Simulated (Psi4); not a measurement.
# BLYP/def2-SVP run of C2H5NO (Acetaldoxime)

What is the vertical ionisation energy of C2H5NO (Acetaldoxime) at BLYP/def2-SVP? 

Program for the calculation: Psi4 1.11.

### Step 1. The structure to begin with

The species is C2H5NO (9 atoms), meant as a singlet with charge 0. As SMILES, `C/C=N/O`. The coordinates come from a PBE0-D4/def2-TZVP relaxation. This is one conformer, not always the lowest.

Bond lengths: C1–C2 1.484 Å, C2–N3 1.265 Å, N3–O4 1.386 Å, C1–H5 1.094 Å, C1–H6 1.090 Å, C1–H7 1.094 Å, C2–H8 1.092 Å, O4–H9 0.961 Å. Some angles: C1–C2–N3 120.1°, C2–N3–O4 111.8°, C1–C2–H8 119.8°, N3–C2–H8 120.1°, C2–C1–H5 110.7°, C2–C1–H6 110.4°, C2–C1–H7 110.7°, N3–O4–H9 102.9°, H5–C1–H6 109.0°, H5–C1–H7 107.0°.

### Step 2. Energy and forces at BLYP/def2-SVP

Input file calc.dat:

```
memory 2200 MB

molecule {
  C
  C 1 r2
  N 2 r3 1 a3
  O 3 r4 2 a4 1 d4
  H 1 r5 2 a5 3 d5
  H 1 r6 5 a6 2 d6
  H 1 r7 6 a7 5 d7
  H 2 r8 3 a8 4 d8
  H 4 r9 3 a9 2 d9

  r2 = 1.483986
  r3 = 1.265247
  a3 = 120.11571
  r4 = 1.385579
  a4 = 111.78489
  d4 = 179.99702
  r5 = 1.094056
  a5 = 110.65456
  d5 = -120.77909
  r6 = 1.089724
  a6 = 109.01471
  d6 = -121.62904
  r7 = 1.094045
  a7 = 109.01679
  d7 = 116.46262
  r8 = 1.092368
  a8 = 120.06118
  d8 = -0.00047
  r9 = 0.960862
  a9 = 102.94959
  d9 = 179.9984
  units angstrom
  symmetry c1
}

set {
  basis                def2-SVP
  puream               true
  e_convergence        1e-09
  d_convergence        1e-08
  scf_type             pk
  dft_radial_points    99
  dft_spherical_points 590
}

e_tot, wfn = gradient('blyp', return_wfn=True)
print_variables()
```

Run with:

```console
psi4 -n 1 calc.dat calc.out
```

calc.out:

```text
[...]
  Running in c1 symmetry.
[...]
  Nuclear repulsion =  118.021252940373714
[...]
  Multiplicity = 1
[...]
  Nalpha       = 16
  Nbeta        = 16
[...]
    Number of basis functions: 81
[...]
   @RKS iter   1:  -208.51915961177815   -6.02268e-02   1.05336e-02 DIIS/ADIIS
[...]
   @RKS iter  12:  -208.90623878738839   -5.96856e-13   3.77303e-09 DIIS
[...]
    Orbital Energies [Eh]
    ---------------------
    Doubly Occupied:
       1A    -18.810803     2A    -14.050487     3A     -9.944615
       4A     -9.925187     5A     -0.972087     6A     -0.768538
       7A     -0.640865     8A     -0.496711     9A     -0.472256
      10A     -0.390816    11A     -0.379081    12A     -0.352066
      13A     -0.334192    14A     -0.330291    15A     -0.217851
      16A     -0.204175
[...]
  @RKS Final Energy:  -208.90623878738839
   => Energetics <=
    Nuclear Repulsion Energy =            118.0212529403737136
    One-Electron Energy =                -517.0746561900526785
    Two-Electron Energy =                 218.2475030837401277
    DFT Exchange-Correlation Energy =     -28.1003386214495343
    Empirical Dispersion Energy =           0.0000000000000000
    VV10 Nonlocal Energy =                  0.0000000000000000
    Total Energy =                       -208.9062387873883893
[...]
 Multipole Moments:
 ------------------------------------------------------------------------------------
     Multipole            Electronic (a.u.)      Nuclear  (a.u.)        Total (a.u.)
 ------------------------------------------------------------------------------------
 L = 1.  Multiply by 2.5417464519 to convert [e a0] to [Debye]
 Dipole X            :         -0.0000140            0.0000258            0.0000118
 Dipole Y            :         -1.6241742            1.6533955            0.0292212
 Dipole Z            :          4.0477339           -4.1525853           -0.1048515
 Magnitude           :                                                    0.1088472
[...]
  -Total Gradient:
     Atom            X                  Y                   Z
    ------   -----------------  -----------------  -----------------
       1       -0.000004046182    -0.001300380036    -0.000073904129
       2       -0.000000723865    -0.014300207043     0.012430219299
       3        0.000001408275     0.027147858493    -0.003125124721
       4       -0.000000618417    -0.013923409270    -0.012129667194
       5       -0.008618962242    -0.005471072508     0.005080239701
       6        0.000002648805     0.010134133469     0.004145837135
       7        0.008620787818    -0.005476758192     0.005082028642
       8       -0.000000951505    -0.010888097441    -0.005744007223
       9        0.000000457539     0.014080276800    -0.005667624868
[...]
```

It took 14 s on 1 thread of Intel Xeon 6975P-C (Granite Rapids), shared host; peak memory 1.3 GiB.

### Step 3. The doublet cation at the same level

Input file c2h5no.xyz:

```xyz
9
C2H5NO
C     -0.999280     0.587920     0.688160
C     -0.158930    -0.219510    -0.230580
N      1.101880    -0.122630    -0.187900
O      1.712900    -0.949740    -1.116540
H     -1.619700    -0.060530     1.313900
H     -0.373670     1.207730     1.329990
H     -1.679180     1.232480     0.123170
H     -0.631750    -0.898110    -0.944170
H      2.647720    -0.777630    -0.976020
```

Input file c2h5no.py:

```python
import psi4

psi4.set_memory('2200 MB')
psi4.set_num_threads(1)
psi4.set_output_file('run.log', False)

with open('c2h5no.xyz') as f:
    atoms = ''.join(f.readlines()[2:])
geom = psi4.geometry('1 2\n' + atoms + 'symmetry c1')

psi4.set_options({
    'basis': 'def2-SVP',
    'reference': 'uks',
    'puream': True,
    'e_convergence': 1e-09,
    'd_convergence': 1e-08,
    'scf_type': 'pk',
    'dft_radial_points': 99,
    'dft_spherical_points': 590,
    'maxiter': 100,
})

energy_value, wavefunction = psi4.gradient("blyp", return_wfn=True)
psi4.oeprop(wavefunction, "LOWDIN_CHARGES", "DIPOLE", "MAYER_INDICES")
print('gradient / Eh bohr^-1')
print(energy_value.np.round(6))
print(f'energy = {wavefunction.energy():.10f} Eh')
```

Run with:

```console
python c2h5no.py
```

run.log (excerpt; [...] marks lines left out):

```text
[...]
  Running in c1 symmetry.
[...]
  Nuclear repulsion =  118.021263467320495
[...]
  Multiplicity = 2
[...]
  Nalpha       = 16
  Nbeta        = 15
[...]
    Number of basis functions: 81
[...]
   @UKS iter   1:  -208.27845852634726    1.80475e-01   8.85836e-03 ADIIS/DIIS
[...]
   @UKS iter  14:  -208.56354712616508   -7.04858e-12   7.92043e-09 DIIS
[...]
   @S^2 Observed:                7.513823135E-01
[...]
  @UKS Final Energy:  -208.56354712616508
   => Energetics <=
    Nuclear Repulsion Energy =            118.0212634673204946
    One-Electron Energy =                -508.1555213959151160
    Two-Electron Energy =                 209.3090245092684540
    DFT Exchange-Correlation Energy =     -27.7383137068389445
    Empirical Dispersion Energy =           0.0000000000000000
    VV10 Nonlocal Energy =                  0.0000000000000000
    Total Energy =                       -208.5635471261650764
[...]
  -Total Gradient:
     Atom            X                  Y                   Z
    ------   -----------------  -----------------  -----------------
       1       -0.032459504595     0.003904117363     0.005864567896
       2        0.097097621765     0.000774404428    -0.003985103780
       3       -0.105451044391     0.000315108803     0.005580884076
       4        0.046482354716    -0.008462451786    -0.011507188106
       5        0.013526467747     0.010690699122    -0.004844397912
       6       -0.005529536817    -0.006579180421    -0.006873325077
       7        0.014250960950    -0.005013527960     0.009621513931
       8        0.006373319765     0.008405500280     0.008819357815
       9       -0.034293701153    -0.004034518567    -0.002675992656
[...]
 Multipole Moments:
 ------------------------------------------------------------------------------------
     Multipole            Electronic (a.u.)      Nuclear  (a.u.)        Total (a.u.)
 ------------------------------------------------------------------------------------
 L = 1.  Multiply by 2.5417464519 to convert [e a0] to [Debye]
 Dipole X            :          3.4986545           -3.7131397           -0.2144852
 Dipole Y            :         -1.6291759            1.5912147           -0.0379612
 Dipole Z            :         -1.9431611            1.9126704           -0.0304907
 Magnitude           :                                                    0.2199423
[...]
```

On the terminal:

```text
gradient / Eh bohr^-1
[[-0.03246   0.003904  0.005865]
 [ 0.097098  0.000774 -0.003985]
 [-0.105451  0.000315  0.005581]
 [ 0.046482 -0.008462 -0.011507]
 [ 0.013526  0.010691 -0.004844]
 [-0.00553  -0.006579 -0.006873]
 [ 0.014251 -0.005014  0.009622]
 [ 0.006373  0.008406  0.008819]
 [-0.034294 -0.004035 -0.002676]]
energy = -208.5635471262 Eh
```

Wall time 23 s (1 thread of Intel Xeon 6975P-C (Granite Rapids), shared host); peak memory 1.3 GiB.

### Step 4. What came out

At BLYP/def2-SVP:

| quantity | value |
| --- | --- |
| singlet C2H5NO: total energy | -208.90624 Eh |
| singlet C2H5NO: dipole moment | 0.28 D |
| singlet C2H5NO: HOMO energy | -5.56 eV |
| singlet C2H5NO: LUMO energy | -0.47 eV |
| singlet C2H5NO: HOMO–LUMO gap | 5.08 eV |
| singlet C2H5NO: largest force on an atom | 1.405 eV/Å |
| doublet cation: total energy | -208.56355 Eh |
| doublet cation: HOMO energy (highest over α and β) | -13.45 eV |
| doublet cation: LUMO energy (lowest over α and β) | -13.05 eV |
| doublet cation: ⟨S²⟩ | 0.751 |
| doublet cation: largest force on an atom | 5.430 eV/Å |
| vertical ionisation energy (to the doublet cation) | 9.325 eV |

What this shows: The vertical ionisation energy comes to 9.33 eV (215 kcal/mol). The largest force (singlet C2H5NO) is 1.41 eV/Å: the shape isn't a stationary point for this species at this level. The negative HOMO energy of the first species, 5.56 eV, lies 3.77 eV below that difference.
